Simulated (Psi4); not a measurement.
# CAM-B3LYP/cc-pVTZ run of SiH4 (silane)

Aim: the vertical singlet–triplet gap of SiH4 (silane) at CAM-B3LYP/cc-pVTZ, from 2 runs. 

Program for the calculation: Psi4 1.11.

**1. The structure to begin with**

SiH4 has 5 atoms, charge 0, and is taken as a singlet. As SMILES, `[SiH4]`. The shape is that of a PBE0-D4/def2-TZVP optimisation.

Bond lengths: Si1–H2 1.485 Å, Si1–H3 1.485 Å, Si1–H4 1.485 Å, Si1–H5 1.485 Å. Angles: H2–Si1–H3 109.5°, H2–Si1–H4 109.5°, H2–Si1–H5 109.5°, H3–Si1–H4 109.5°, H3–Si1–H5 109.5°, H4–Si1–H5 109.5°.

**2. A single-point energy at CAM-B3LYP/cc-pVTZ**

Contents of input.json:

```json
{
 "schema_name": "qcschema_input",
 "schema_version": 1,
 "molecule": {
  "schema_name": "qcschema_molecule",
  "schema_version": 2,
  "symbols": ["Si", "H", "H", "H", "H"],
  "geometry": [0.0, 0.0, -0.00018897, 1.828499, -1.30088746, 1.683557, -2.51522547, 0.0848487, 1.23966034, -0.19861022, -1.39896425, -2.42376273, 0.88533669, 2.61500301, -0.49926564],
  "molecular_charge": 0,
  "molecular_multiplicity": 1,
  "fix_symmetry": "c1",
  "fix_com": true,
  "fix_orientation": true
 },
 "driver": "energy",
 "model": {
  "method": "cam-b3lyp",
  "basis": "cc-pVTZ"
 },
 "keywords": {
  "puream": true,
  "e_convergence": 1e-09,
  "d_convergence": 1e-08,
  "scf_type": "pk",
  "dft_radial_points": 99,
  "dft_spherical_points": 590,
  "scf_properties": ["WIBERG_LOWDIN_INDICES", "QUADRUPOLE", "DIPOLE"]
 }
}
```

On the command line:

```sh
$ psi4 --qcschema input.json -n 1 --memory 1600MB
```

stdout:

```text
[...]
  Running in c1 symmetry.
[...]
  Nuclear repulsion =   21.270588284971325
[...]
  Multiplicity = 1
[...]
  Nalpha       = 9
  Nbeta        = 9
[...]
    Number of basis functions: 90
[...]
   @RKS iter   1:  -291.86854402401860   -4.09206e-01   2.60977e-03 ADIIS/DIIS
[...]
   @RKS iter   7:  -291.89224428543423   -8.65725e-11   6.70747e-09 DIIS
[...]
    Orbital Energies [Eh]
    ---------------------
    Doubly Occupied:
       1A    -66.205750     2A     -5.353287     3A     -3.711780
       4A     -3.711779     5A     -3.711779     6A     -0.626256
       7A     -0.415556     8A     -0.415537     9A     -0.415521
[...]
  @RKS Final Energy:  -291.89224428543423
   => Energetics <=
    Nuclear Repulsion Energy =             21.2705882849713248
    One-Electron Energy =                -445.6018149314108996
    Two-Electron Energy =                 149.2568590605816894
    DFT Exchange-Correlation Energy =     -16.8178766995763986
    Empirical Dispersion Energy =           0.0000000000000000
    VV10 Nonlocal Energy =                  0.0000000000000000
    Total Energy =                       -291.8922442854342876
[...]
 Multipole Moments:
 ------------------------------------------------------------------------------------
     Multipole            Electronic (a.u.)      Nuclear  (a.u.)        Total (a.u.)
 ------------------------------------------------------------------------------------
 L = 1.  Multiply by 2.5417464519 to convert [e a0] to [Debye]
 Dipole X            :         -0.0000013            0.0000000           -0.0000013
 Dipole Y            :         -0.0000075            0.0000000           -0.0000075
 Dipole Z            :          0.0022511           -0.0024566           -0.0002055
 Magnitude           :                                                    0.0002056
 L = 2.  Multiply by 1.3450342976 to convert [e a0^2] to [Debye ang]
 Quadrupole XX       :        -22.9479746           10.4930348          -12.4549398
 Quadrupole XY       :         -0.0008691            0.0009217            0.0000526
[...]
```

The result, in JSON:

```text
{
 "driver": "energy",
 "model": {
  "method": "cam-b3lyp",
  "basis": "cc-pVTZ"
 },
 "success": true,
 "return_result": -291.89224428543423,
 "properties": {
  "calcinfo_nbasis": 90,
  "calcinfo_nmo": 90,
  "calcinfo_nalpha": 9,
  "calcinfo_nbeta": 9,
  "calcinfo_natom": 5,
  "nuclear_repulsion_energy": 21.270588284971325,
  "return_energy": -291.89224428543423,
  "scf_one_electron_energy": -445.6018149314109,
  "scf_two_electron_energy": 149.2568590605817,
  "scf_xc_energy": -16.8178766995764,
  "scf_dipole_moment": [-1.2565103126860322e-06, -7.513776995385357e-06, -0.00020547759408429123],
  "scf_total_energy": -291.89224428543423,
  "scf_iterations": 7
 }
}
```

It took 15 s on 1 thread of Intel Xeon Platinum 8488C (Sapphire Rapids), shared host; peak memory 0.95 GiB.

**3. The triplet at the same level**

Contents of calc.dat:

```
memory 1.6 GB

molecule {
  0 3
  Si     0.000000     0.000000    -0.000100
  H      0.967600    -0.688400     0.890900
  H     -1.331000     0.044900     0.656000
  H     -0.105100    -0.740300    -1.282600
  H      0.468500     1.383800    -0.264200
  symmetry c1
  no_reorient
  no_com
}

set globals {
  reference            uks
  puream               true
  e_convergence        1e-09
  d_convergence        1e-08
  scf_type             pk
  dft_radial_points    99
  dft_spherical_points 590
  maxiter              200
}

energy_value, wavefunction = energy("cam-b3lyp/cc-pVTZ", return_wfn=True)
oeprop(wavefunction, "MAYER_INDICES", "WIBERG_LOWDIN_INDICES", "MULLIKEN_CHARGES", title="CAM-B3LYP")
print_variables()
```

On the command line:

```sh
$ psi4 calc.dat calc.out -n 1
```

calc.out:

```text
[...]
  Running in c1 symmetry.
[...]
  Nuclear repulsion =   21.270588269772578
[...]
  Multiplicity = 3
[...]
  Nalpha       = 10
  Nbeta        = 8
[...]
    Number of basis functions: 90
[...]
   @UKS iter   1:  -291.53043323052924   -7.10955e-02   2.68595e-03 ADIIS/DIIS
[...]
   @UKS iter  45:  -291.56296101561344   -1.94404e-11   9.27077e-09 DIIS
[...]
   @S^2 Observed:                2.020462796E+00
[...]
    Orbital Energies [Eh]
    ---------------------
    Alpha Occupied:
       1A    -66.239599     2A     -5.385365     3A     -3.749587
       4A     -3.742161     5A     -3.741793     6A     -0.686061
       7A     -0.524842     8A     -0.463647     9A     -0.424147
      10A     -0.096733
    Alpha Virtual:
      11A      0.048081    12A      0.056796    13A      0.074330
      14A      0.196380    15A      0.201109    16A      0.214861
      17A      0.220693    18A      0.230257    19A      0.273049
      20A      0.323781    21A      0.335075    22A      0.338020
      23A      0.422152    24A      0.564108    25A      0.585974
[...]
  @UKS Final Energy:  -291.56296101561344
   => Energetics <=
    Nuclear Repulsion Energy =             21.2705882697725777
    One-Electron Energy =                -444.7693864926874312
    Two-Electron Energy =                 148.6997507033637760
    DFT Exchange-Correlation Energy =     -16.7639134960623331
    Empirical Dispersion Energy =           0.0000000000000000
    VV10 Nonlocal Energy =                  0.0000000000000000
    Total Energy =                       -291.5629610156134390
[...]
 Multipole Moments:
 ------------------------------------------------------------------------------------
     Multipole            Electronic (a.u.)      Nuclear  (a.u.)        Total (a.u.)
 ------------------------------------------------------------------------------------
 L = 1.  Multiply by 2.5417464519 to convert [e a0] to [Debye]
 Dipole X            :         -0.1871970            0.0000000           -0.1871970
 Dipole Y            :         -0.3315678            0.0000000           -0.3315678
 Dipole Z            :          0.7994078           -0.0024566            0.7969512
 Magnitude           :                                                    0.8832390
[...]
  Mulliken Charges: (a.u.)
   Center  Symbol    Alpha    Beta     Spin     Total
       1    SI     7.76265  6.60429  1.15835 -0.36694
       2     H     0.64555  0.22376  0.42180  0.13069
       3     H     0.64565  0.22368  0.42197  0.13067
       4     H     0.47307  0.47412 -0.00105  0.05281
       5     H     0.47308  0.47415 -0.00106  0.05277
   Total alpha = 10.00000, Total beta =  8.00000, Total charge =  0.00000
  Mayer Bond Indices:
  Total Bond Index:
[...]
```

Wall time 79 s (1 thread of Intel Xeon Platinum 8488C (Sapphire Rapids), shared host); peak memory 0.94 GiB.

**4. Results**

Level: CAM-B3LYP/cc-pVTZ.

| quantity | value |
| --- | --- |
| singlet: total energy | -291.89224 Eh |
| singlet: dipole moment | 0.00 D |
| singlet: HOMO energy | -11.31 eV |
| singlet: LUMO energy | 2.17 eV |
| singlet: HOMO–LUMO gap | 13.48 eV |
| triplet: total energy | -291.56296 Eh |
| triplet: dipole moment | 2.24 D |
| triplet: HOMO energy (highest over α and β) | -2.63 eV |
| triplet: ⟨S²⟩ | 2.020 |
| vertical energy of the triplet above the singlet | 8.960 eV |

At this shape the triplet lies 8.96 eV (865 kJ/mol) above the singlet.
